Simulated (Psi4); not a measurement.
# SiNH4O− (SMILES N[SiH-]O): PBE/def2-TZVPD (density fitting, sweep point 4)

Aim: the vertical ionisation energy of SiNH4O− at PBE/def2-TZVPD (density fitting, sweep point 4), from 2 runs. 

Program for the calculation: Psi4 1.11.

4 further runs of the same task are left out: 4 set aside as unsound or not needed.

## 1. The structure to begin with

The species is SiNH4O− (7 atoms), meant as a singlet with charge -1. As SMILES, `N[SiH-]O`. The shape is that of a GFN2-xTB optimisation. This is one conformer, not always the lowest.

Bond lengths: N1–Si2 1.835 Å, Si2–O3 1.697 Å, N1–H4 1.017 Å, N1–H5 1.016 Å, Si2–H6 1.554 Å, O3–H7 0.962 Å. Angles: N1–Si2–O3 100.2°, N1–Si2–H6 94.0°, O3–Si2–H6 101.8°, Si2–N1–H4 110.5°, Si2–N1–H5 109.5°, Si2–O3–H7 113.4°, H4–N1–H5 105.9°.

## 2. The energy at PBE/def2-TZVPD (density fitting, sweep point 4)

Contents of job.inp:

```
memory 1.6 GB

molecule m {
  -1 1
  N     -0.940250     0.080330    -0.489950
  Si     0.408150     0.625000     0.628660
  O      1.725490    -0.181570    -0.074880
  H     -0.881470     0.565790    -1.381210
  H     -1.837290     0.339730    -0.090590
  H      0.007340    -0.353090     1.768080
  H      1.518040    -1.076200    -0.360110
  symmetry c1
}

set {
  basis def2-TZVPD
  reference rks
  puream true
  scf_type df
  dft_radial_points 50
  dft_spherical_points 194
}

e_tot, wfn = energy("pbe", return_wfn=True)
print_variables()
```

Command:

```console
$ psi4 job.inp job.out -n 1
```

job.out:

```text
[...]
  Running in c1 symmetry.
[...]
  Nuclear repulsion =  108.376372008166953
[...]
  Multiplicity = 1
[...]
  Nalpha       = 17
  Nbeta        = 17
[...]
    Number of basis functions: 156
[...]
   @DF-RKS iter   1:  -420.98620698052230    8.89623e-02   8.35677e-03 DIIS/ADIIS
[...]
   @DF-RKS iter  11:  -421.69770247064537   -2.46429e-08   1.68868e-07 DIIS
[...]
    Orbital Energies [Eh]
    ---------------------
    Doubly Occupied:
       1A    -65.180913     2A    -18.544940     3A    -13.770775
       4A     -4.822433     5A     -3.234573     6A     -3.233359
       7A     -3.229590     8A     -0.705171     9A     -0.571801
      10A     -0.278155    11A     -0.240096    12A     -0.208790
      13A     -0.118830    14A     -0.100029    15A     -0.065910
      16A     -0.050548    17A      0.057064
[...]
  @DF-RKS Final Energy:  -421.69770247064537
   => Energetics <=
    Nuclear Repulsion Energy =            108.3763720081669533
    One-Electron Energy =                -804.6587621420793539
    Two-Electron Energy =                 312.4067046686807316
    DFT Exchange-Correlation Energy =     -37.8220170054137199
    Empirical Dispersion Energy =           0.0000000000000000
    VV10 Nonlocal Energy =                  0.0000000000000000
    Total Energy =                       -421.6977024706453676
[...]
 Multipole Moments:
 ------------------------------------------------------------------------------------
     Multipole            Electronic (a.u.)      Nuclear  (a.u.)        Total (a.u.)
 ------------------------------------------------------------------------------------
 L = 1.  Multiply by 2.5417464519 to convert [e a0] to [Debye]
 Dipole X            :          2.1021326           -2.5989123           -0.4967797
 Dipole Y            :          0.6177962           -1.4022256           -0.7844294
 Dipole Z            :         -0.2480489           -0.6211001           -0.8691490
 Magnitude           :                                                    1.2718253
[...]
```

Run time: 4.8 s. Hardware: 1 thread of Intel Xeon 6975P-C (Granite Rapids), shared host; peak memory 0.54 GiB.

## 3. Doublet neutral SiNH4O, same level

Contents of h4nosi.dat:

```
memory 1.6 GB

molecule m {
  0 2
  N     -0.940250     0.080330    -0.489950
  Si     0.408150     0.625000     0.628660
  O      1.725490    -0.181570    -0.074880
  H     -0.881470     0.565790    -1.381210
  H     -1.837290     0.339730    -0.090590
  H      0.007340    -0.353090     1.768080
  H      1.518040    -1.076200    -0.360110
  units angstrom
  symmetry c1
}

set reference uks
set puream true
set scf_type df
set dft_radial_points 50
set dft_spherical_points 194
set maxiter 100

energy("pbe/def2-TZVPD")
print_variables()
```

Command:

```console
$ psi4 -n 1 h4nosi.dat h4nosi.out
```

h4nosi.out:

```text
[...]
  Running in c1 symmetry.
[...]
  Nuclear repulsion =  108.376372008166953
[...]
  Multiplicity = 2
[...]
  Nalpha       = 17
  Nbeta        = 16
[...]
    Number of basis functions: 156
[...]
   @DF-UKS iter   1:  -421.07269908768012    2.47022e-03   7.87664e-03 ADIIS/DIIS
[...]
   @DF-UKS iter  11:  -421.65682827069793   -1.88360e-08   2.68585e-07 DIIS
[...]
   @S^2 Observed:                7.527041122E-01
[...]
    Orbital Energies [Eh]
    ---------------------
    Alpha Occupied:
       1A    -65.437185     2A    -18.745351     3A    -13.987526
       4A     -5.076638     5A     -3.488570     6A     -3.487103
       7A     -3.486075     8A     -0.905400     9A     -0.782991
      10A     -0.492524    11A     -0.444323    12A     -0.418411
      13A     -0.331460    14A     -0.305129    15A     -0.279970
      16A     -0.259833    17A     -0.196134
    Alpha Virtual:
      18A     -0.031046    19A     -0.029673    20A      0.008211
      21A      0.022157    22A      0.033740    23A      0.048383
      24A      0.068952    25A      0.072788    26A      0.079565
[...]
  @DF-UKS Final Energy:  -421.65682827069793
   => Energetics <=
    Nuclear Repulsion Energy =            108.3763720081669533
    One-Electron Energy =                -797.3558684800968877
    Two-Electron Energy =                 304.9242914271678728
    DFT Exchange-Correlation Energy =     -37.6016232259358745
    Empirical Dispersion Energy =           0.0000000000000000
    VV10 Nonlocal Energy =                  0.0000000000000000
    Total Energy =                       -421.6568282706979289
[...]
 Multipole Moments:
 ------------------------------------------------------------------------------------
     Multipole            Electronic (a.u.)      Nuclear  (a.u.)        Total (a.u.)
 ------------------------------------------------------------------------------------
 L = 1.  Multiply by 2.5417464519 to convert [e a0] to [Debye]
 Dipole X            :          1.9248955           -2.5989123           -0.6740168
 Dipole Y            :          1.5722341           -1.4022256            0.1700085
 Dipole Z            :          0.4089945           -0.6211001           -0.2121056
 Magnitude           :                                                    0.7267670
[...]
```

It took 6.3 s on 1 thread of Intel Xeon 6975P-C (Granite Rapids), shared host; peak memory 0.54 GiB.

## 4. Results

At PBE/def2-TZVPD (density fitting, sweep point 4):

| quantity | value |
| --- | --- |
| singlet SiNH4O−: total energy | -421.69770 Eh |
| singlet SiNH4O−: HOMO energy | 1.55 eV |
| singlet SiNH4O−: LUMO energy | 3.45 eV |
| singlet SiNH4O−: HOMO–LUMO gap (to an unbound level, set by the basis) | 1.90 eV |
| doublet neutral SiNH4O: total energy | -421.65683 Eh |
| doublet neutral SiNH4O: dipole moment | 1.85 D |
| doublet neutral SiNH4O: HOMO energy (highest over α and β) | -5.34 eV |
| doublet neutral SiNH4O: LUMO energy (lowest over α and β) | -3.84 eV |
| doublet neutral SiNH4O: ⟨S²⟩ | 0.753 |
| vertical detachment energy (to the doublet neutral) | 1.112 eV |

In words: Removing an electron at fixed nuclei costs 1.11 eV (26 kcal/mol). −ε(HOMO) before ionisation, -1.55 eV, is 2.67 eV below this ionisation energy. The HOMO (singlet SiNH4O−) lies at positive energy, 1.55 eV, as semi-local functionals often give for anions; only total energies tell whether the electron is bound.
